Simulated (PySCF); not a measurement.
Match the calculated data to a structure.

All candidates are C4H7O (doublet state).

- Dipole: 0.43 D [PBE0-D3(BJ)/def2-SVP]
- Rotational structure: rotational constants A, B, C: 17.590, 2.913, 2.581 GHz [PBE0-D3(BJ)/def2-SVP]
- EPR couplings: largest isotropic hyperfine couplings (means over sets of like nuclei): 13C +291.5, 1H +134.0, 13C -32.7, 17O -26.5, 1H +24.2 MHz [unrestricted B3LYP/IGLO-III on C O, pcH-1 on H]
- EPR g: 2.00238 [unrestricted B3LYP/IGLO-III on C O, pcH-1 on H, mean-field spin–orbit]

Gas-phase values; electronic properties from PySCF, density fitting. Levels stand in brackets. One conformer (not necessarily the lowest) at the PBE0-D3(BJ)/def2-SVP geometry, without solvent or vibrations. Couplings of like nuclei are plain means over topologically equivalent atoms, as if these changed places fast (by rotation of a methyl-like group, say); in this geometry the members of some sets differ.

Question: Which candidate is it?
A. `[H]/[C]=C/OCC` [doublet state]
B. `[CH2]COC=C` [doublet state]
C. `[H]/[C]=C\CCO` [doublet state]
D. `CO[C@H]1[CH]C1` [doublet state]

Answer: A. It is `[H]/[C]=C/OCC` [doublet state]. Numbering: `[H]/[C:1]=[CH:2]/[O:3][CH2:4][CH3:5]`. The optimised geometry has point group Cs and is an asymmetric top. The largest Mulliken spin population (1.02) sits on a carbon bonded to C and H [C1]. The couplings belong to: 13C +291.5 MHz, carbon bonded to C and H [C1]; 1H +134.0 MHz, hydrogen on C2; 13C -32.7 MHz, carbon bonded to C, O and H [C2]; 17O -26.5 MHz, oxygen bonded to 2 C [O3]; 1H +24.2 MHz, hydrogen on C1.

The others, at the same levels:
- `CO[C@H]1[CH]C1` [doublet state] fails: its computed isotropic g value is 2.00270 (against 2.00238), rotational constant A is 14.620 GHz (against 17.590 GHz) and smallest rotational constant is 3.230 GHz (against 2.581 GHz).
- `[H]/[C]=C\CCO` [doublet state] fails: its computed isotropic g value is 2.00217 (against 2.00238), rotational constant A is 9.183 GHz (against 17.590 GHz) and smallest rotational constant is 2.949 GHz (against 2.581 GHz).
- `[CH2]COC=C` [doublet state] fails: its computed isotropic g value is 2.00261 (against 2.00238) and dipole moment is 0.88 D (against 0.43 D).

Each candidate is one conformer, not necessarily the lowest. The conformers computed, where there is a choice (atom-mapped SMILES and torsion angles):
- `[H]/[C:1]=[CH:2]/[O:3][CH2:4][CH3:5]`: C1–C2–O3–C4 0°, C2–O3–C4–C5 180°
- `[CH3:1][O:2][C@H:3]1[CH:4][CH2:5]1`: C1–O2–C3–C4 87°
- `[H]/[C:1]=[CH:2]\[CH2:3][CH2:4][OH:5]`: C1–C2–C3–C4 -100°, C2–C3–C4–O5 63°, H–O5–C4–C3 -53°
- `[CH2:1][CH2:2][O:3][CH:4]=[CH2:5]`: C1–C2–O3–C4 180°, C2–O3–C4–C5 0°

Time and hardware: 8 timed runs behind this (inputs of 12 atoms) needed 26 to 56 s of wall time each (median 33 s), on one thread (processor not recorded).
